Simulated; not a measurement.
An input meant for [AlMeH3]- (CH6Al⁻) (charge -1, singlet; scaled by 1.05).

```yaml
crystal:
  periodic: [false, false, false]
  atoms:
    - {symbol: Al, position_ang: [-0.002220, 0.003567, -1.008570]}
    - {symbol: C, position_ang: [0.002457, -0.003984, 1.122365]}
    - {symbol: H, position_ang: [-1.066317, 0.034473, 1.552408]}
    - {symbol: H, position_ang: [0.572879, 0.900919, 1.551853]}
    - {symbol: H, position_ang: [0.503643, -0.951878, 1.545452]}
    - {symbol: H, position_ang: [1.622389, -0.035783, -1.591494]}
    - {symbol: H, position_ang: [-0.780498, 1.434377, -1.581108]}
    - {symbol: H, position_ang: [-0.852322, -1.381691, -1.590905]}
basis:
  gaussian: {orbitals: cc-pVTZ}
total_charge: -1
magnetization: {spin_polarized: true, initial_magnetization: 4}
hamiltonian: {xc: {name: RPBE}, dispersion: d3bjatm}
scf: {omitted_lower_state_checks: [starts]}
output: {forces: true}
```

```sh
$ dft run in.yaml --threads 4 --pin off --events-out ev --progress --plain --max-ram 3916MiB
```

Shortened log:

```
Functional definition: RPBE
797 factors; their error is unknown
mean field evaluation 1: about -7718.7985 eV, gradient 1.5e1 eV
mean field evaluation 2: about -7711.0264 eV, gradient 2.7e1 eV
mean field evaluation 4: about -7718.6077 eV, gradient 1.4e1 eV
mean field evaluation 8: about -7720.8068 eV, gradient 4.9e-1 eV
mean field evaluation 16: about -7720.7995 eV, gradient 1.7e-5 eV
mean field -7720.79949198 eV, -283.7341479845 hartree, gradient 5.1e-6 eV, S^2 6.006785; 0 other end points of the search recorded, 0 dependent functions left out
reference -7720.79954530 eV, -283.7341499437 hartree; 15, 11 occupied and 133, 137 virtual orbitals, 797 factors
Total energy: -7721.38837774 eV, -283.7557891371 hartree
Atom 0 at    -0.002220     0.003567    -1.008570 Å, force    -1.977402    -0.736810    -0.439450 eV/Å
Atom 1 at     0.002457    -0.003984     1.122365 Å, force    -0.272500    -0.783459     3.878996 eV/Å
Atom 2 at    -1.066317     0.034473     1.552408 Å, force     0.722118     0.034788    -0.923847 eV/Å
Atom 3 at     0.572879     0.900919     1.551853 Å, force    -0.324709    -0.540454    -1.257390 eV/Å
Atom 4 at     0.503643    -0.951878     1.545452 Å, force    -0.427858     0.919800    -1.019002 eV/Å
Atom 5 at     1.622389    -0.035783    -1.591494 Å, force     1.524387     1.194674    -0.780384 eV/Å
Atom 6 at    -0.780498     1.434377    -1.581108 Å, force     1.097199    -0.077276    -0.116910 eV/Å
Atom 7 at    -0.852322    -1.381691    -1.590905 Å, force    -0.341235    -0.011262     0.657987 eV/Å
Dipole moment:     0.219722     0.282113     0.643475 e Å
Checks for a lower state left out: starts
```

In this input the spin is set far too high (4 unpaired electrons typed, 0 in the singlet as meant). The calculation finished and met its thresholds. The result belongs to that input, not to the species as meant.

The highest occupied level of an anion often lies above zero with these methods, and sets without diffuse functions describe the outer electron poorly.

Timing: the calculation behind this (8 atoms in its input) took 3.4 s on 4 threads of Arm Neoverse V1. The host was shared with other jobs. The program was a development build.
